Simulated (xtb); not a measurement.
**C5H6 (Cyclopropylacetylene): GFN2-xTB**

Aim: the solvation energy at fixed shape (ALPB, acetone) of C5H6 (Cyclopropylacetylene) at GFN2-xTB, from 2 runs. 

The calculation is run with xtb 6.7.1.

6 further runs of the same task are left out: 2 that didn't finish, 4 set aside as unsound or not needed.

## 1. The system as given

The species is C5H6 (11 atoms), meant as a singlet with charge 0. As SMILES, `C#CC1CC1`.

Bond lengths: C1–C2 1.198 Å, C2–C3 1.428 Å, C3–C4 1.507 Å, C3–C5 1.507 Å, C4–C5 1.494 Å, C1–H6 1.048 Å, C3–H7 1.084 Å, C4–H8 1.080 Å, C4–H9 1.080 Å, C5–H10 1.080 Å, C5–H11 0.972 Å. Some angles: C1–C2–C3 179.8°, C2–C3–C4 119.2°, C2–C3–C5 119.2°, C4–C3–C5 59.5°, C3–C4–C5 60.3°, C3–C5–C4 60.3°, C2–C1–H6 179.9°, C2–C3–H7 113.7°, C4–C3–H7 117.5°, C5–C3–H7 117.5°.

## 2. Energy and gradient at GFN2-xTB

.CHRG

```
0
```

.UHF

```
0
```

geo.gen

```
11 C
 C H
   1  1     -0.92865900      2.35396200      0.10210500
   2  1     -0.30404900      1.33522200      0.18638500
   3  1      0.43994100      0.12000200      0.28107500
   4  1     -0.29560900     -1.19473800      0.26515500
   5  1      0.52017100     -0.78786800     -0.91861500
   6  2     -1.47602900      3.24517200      0.02970500
   7  2      1.31851100      0.19492200      0.91222500
   8  2      0.07070100     -1.98627800      0.90137500
   9  2     -1.37103900     -1.16576800      0.17554500
  10  2      1.45401100     -1.29635800     -1.10552500
  11  2      0.05165000     -0.51325000     -1.72427000
```

Command:

```sh
$ xtb geo.gen --gfn 2 --dipole --grad | tee xtb.out
```

Standard output, shortened:

```text
* xtb version 6.7.1
[...]
          :  # basis functions                  26          :
[...]
          :  # electrons                        26          :
[...]
          :  Hamiltonian                  GFN2-xTB          :
[...]
          :  net charge                          0          :
          :  unpaired electrons                  0          :
[...]
   *** convergence criteria satisfied after 10 iterations ***
[...]
         ::                     SUMMARY                     ::
         :::::::::::::::::::::::::::::::::::::::::::::::::::::
         :: total energy             -13.653318979707 Eh    ::
         :: gradient norm              0.136172815196 Eh/a0 ::
         :: HOMO-LUMO gap              6.303811379727 eV    ::
         ::.................................................::
         :: SCC energy               -13.976754657573 Eh    ::
         :: -> isotropic ES            0.002799040999 Eh    ::
         :: -> anisotropic ES          0.001512724326 Eh    ::
         :: -> anisotropic XC          0.013987621923 Eh    ::
         :: -> dispersion             -0.005362947356 Eh    ::
         :: repulsion energy           0.323435677866 Eh    ::
         :: add. restraining           0.000000000000 Eh    ::
         :: total charge              -0.000000000000 e     ::
         :::::::::::::::::::::::::::::::::::::::::::::::::::::
[...]
        13        2.0000           -0.3892421             -10.5918 (HOMO)
        14                         -0.1575813              -4.2880 (LUMO)
[...]
     #   Z          covCN         q      C6AA      α(0)
     1   6          1.909    -0.114    34.281     9.456
     2   6          1.965    -0.028    31.811     9.108
     3   6          3.858     0.002    20.503     6.440
     4   6          3.807    -0.059    21.621     6.619
     5   6          3.812    -0.066    21.762     6.640
     6   1          0.928     0.070     2.086     2.259
     7   1          0.925     0.041     2.440     2.443
     8   1          0.926     0.032     2.559     2.502
     9   1          0.926     0.038     2.480     2.462
    10   1          0.926     0.029     2.594     2.519
    11   1          0.930     0.055     2.259     2.350
[...]
     #   Z sym  total        # sym  WBO       # sym  WBO       # sym  WBO
 ---------------------------------------------------------------------------
     1   6      3.975 --     2      2.868     6      0.972
     2   6      3.980 --     1      2.868     3      1.078
     3   6      3.949 --     2      1.078     7      0.957     4      0.941
                             5      0.939
     4   6      3.948 --     5      0.991     8      0.982     9      0.981
                             3      0.941
     5   6      3.949 --     4      0.991    11      0.984    10      0.981
                             3      0.939
     6   1      0.995 --     1      0.972
     7   1      0.998 --     3      0.957
     8   1      0.999 --     4      0.982
     9   1      0.999 --     4      0.981
    10   1      0.999 --     5      0.981
[...]
molecular dipole:
                 x           y           z       tot (Debye)
 q only:        0.085      -0.231      -0.044
   full:        0.097      -0.239      -0.036       0.660
molecular quadrupole (traceless):
[...]
          | TOTAL ENERGY              -13.653318979707 Eh   |
          | GRADIENT NORM               0.136172815196 Eh/α |
          | HOMO-LUMO GAP               6.303811379727 eV   |
           -------------------------------------------------
[...]
```

Standard error:

```text
normal termination of xtb
```

Wall time 0.026 s (1 thread of Arm Neoverse V1, shared host).

## 3. Energy and gradient at GFN2-xTB (ALPB acetone)

geo.gen is that of step 2.

Command:

```sh
$ xtb geo.gen --grad --alpb acetone --dipole --gfn 2 --parallel 1 | tee xtb.out
```

Standard output, shortened:

```text
* xtb version 6.7.1
[...]
      * Solvation model:               ALPB
        Solvent                        acetone
[...]
        Solvent mass                       5.8080E+01 g/mol
[...]
          :  # basis functions                  26          :
[...]
          :  # electrons                        26          :
[...]
          :  Hamiltonian                  GFN2-xTB          :
[...]
          :  net charge                          0          :
          :  unpaired electrons                  0          :
[...]
   *** convergence criteria satisfied after 10 iterations ***
[...]
         ::                     SUMMARY                     ::
         :::::::::::::::::::::::::::::::::::::::::::::::::::::
         :: total energy             -13.661187141285 Eh    ::
         :: w/o Gsasa/hb/shift       -13.653474949526 Eh    ::
         :: gradient norm              0.135912323163 Eh/a0 ::
         :: HOMO-LUMO gap              6.295011007963 eV    ::
         ::.................................................::
         :: SCC energy               -13.984622819151 Eh    ::
         :: -> isotropic ES            0.003324717262 Eh    ::
         :: -> anisotropic ES          0.001497587201 Eh    ::
         :: -> anisotropic XC          0.014025311834 Eh    ::
         :: -> dispersion             -0.005344960266 Eh    ::
         :: -> Gsolv                  -0.007921051217 Eh    ::
         ::    -> Gelec               -0.000208859459 Eh    ::
         ::    -> Gsasa               -0.013224331337 Eh    ::
         ::    -> Ghb                 -0.000412001685 Eh    ::
         ::    -> Gshift               0.005924141264 Eh    ::
[...]
        13        2.0000           -0.3882012             -10.5635 (HOMO)
        14                         -0.1568638              -4.2685 (LUMO)
[...]
molecular dipole:
                 x           y           z       tot (Debye)
 q only:        0.096      -0.258      -0.049
   full:        0.105      -0.259      -0.039       0.717
molecular quadrupole (traceless):
[...]
          | TOTAL ENERGY              -13.661187141285 Eh   |
          | GRADIENT NORM               0.135912323163 Eh/α |
          | HOMO-LUMO GAP               6.295011007963 eV   |
           -------------------------------------------------
[...]
```

Standard error:

```text
normal termination of xtb
```

Wall time 0.026 s (1 thread of Arm Neoverse V1, shared host).

## 4. What came out

Level: GFN2-xTB.

| quantity | value |
| --- | --- |
| gas phase: total energy | -13.65332 Eh |
| gas phase: dipole moment | 0.66 D |
| gas phase: HOMO energy | -10.59 eV |
| gas phase: LUMO energy | -4.29 eV |
| gas phase: HOMO–LUMO gap | 6.30 eV |
| gas phase: dispersion energy | -14.08 kJ/mol |
| gas phase: largest force on an atom | 5.151 eV/Å |
| gas phase: mean polarisability (D4 model) | 52.8 bohr³ |
| ALPB, acetone: total energy | -13.66119 Eh |
| ALPB, acetone: dipole moment | 0.72 D |
| ALPB, acetone: HOMO energy | -10.56 eV |
| ALPB, acetone: LUMO energy | -4.27 eV |
| ALPB, acetone: HOMO–LUMO gap | 6.29 eV |
| ALPB, acetone: dispersion energy | -14.03 kJ/mol |
| ALPB, acetone: solvent term in the energy | -20.8 kJ/mol |
| ALPB, acetone: largest force on an atom | 5.151 eV/Å |
| ALPB, acetone: mean polarisability (D4 model) | 52.7 bohr³ |
| energy change from gas to solvent at fixed shape | -0.214 eV |

**Reading.** The solvent model (ALPB, acetone) lowers the energy by 0.21 eV (−4.9 kcal/mol) at the same shape. Mulliken charges (gas phase) run from -0.11 on C1 to +0.07 on H6.
